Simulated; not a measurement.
A nudged elastic band was laid between two geometries of C$_{2}$HFO$_{2}$ (6 atoms, charge 0, multiplicity 1).

These are results of RKS PBE-D4/def2-SVP, not measurements.

```json
{
 "movable images": "5",
 "climbing image": "yes",
 "spring": "5.0 eV/Å²",
 "optimiser": "quadratic models (default)",
 "start path": "through a guess of the saddle point",
 "force threshold": "0.05 eV/Å",
 "iteration limit": "60",
 "end points": "relaxed"
}
```

First end point:

```xyz
6
Properties=species:S:1:pos:R:3
O -0.644 -1.946 0.071
C -0.120 -0.873 0.029
O 1.112 -0.348 -0.200
C -0.017 0.583 0.064
F -0.390 1.324 -0.990
H 0.101 1.194 0.979
```

Last end point:

```xyz
6
Properties=species:S:1:pos:R:3
O -0.854 -2.147 -0.050
C -0.457 -1.038 -0.164
O 1.099 0.635 0.407
C -0.008 0.217 -0.251
F -0.565 1.072 -1.149
H 0.826 1.198 1.161
```

**Question.** What changes between the two ends?

**Answer.** Bonds broken: C2–O3, C4–H6. Bonds formed: O3–H6.

**Question.** What energy profile does the band end with?

**Answer.** It converged. The highest image is number 4 of 0 to 6, 2.47 eV above the first end and 1.78 eV above the last; the last end lies 0.69 eV above the first. The profile has 2 maxima (images 2, 4) with wells between them (image 3): this band takes more than one step, which may be the mechanism or a detour left from its start path. Neighbouring images differ by up to 2.1 eV, so the band resolves the path poorly. A vibrational analysis at the climbing image gives one clearly imaginary mode, 276i cm⁻¹: a first-order saddle point. The orbitals stay closed-shell, which can raise the energy where a bond breaks towards radicals; this wasn't checked here.

| image | path coordinate (Å) | energy (eV) | C2–O3 (Å) | C4–H6 (Å) | O3–H6 (Å) |
| --- | --- | --- | --- | --- | --- |
| 0 | 0.00 | 0.00 | 1.36 | 1.11 | 2.19 |
| 1 | 1.04 | 2.10 | 1.31 | 1.21 | 1.53 |
| 2 | 2.09 | 2.25 | 1.35 | 2.36 | 0.98 |
| 3 | 3.13 | 2.10 | 1.34 | 2.45 | 0.98 |
| 4 | 4.18 | 2.47 | 1.55 | 2.29 | 0.98 |
| 5 | 5.00 | 1.07 | 2.16 | 1.93 | 0.98 |
| 6 | 5.82 | 0.69 | 2.36 | 1.91 | 0.98 |

**Question.** What is the geometry of the highest image?

**Answer.** 
```xyz
6
Properties=species:S:1:pos:R:3
O -0.412 -1.822 0.186
C -0.226 -0.677 -0.070
O 0.995 0.173 0.355
C -0.689 0.650 -0.316
F -0.539 1.195 -1.502
H 0.914 0.417 1.302
```

Run time: 4.9 min on 1 thread of Arm Neoverse V2, on a shared host, peak memory 0.25 GiB.
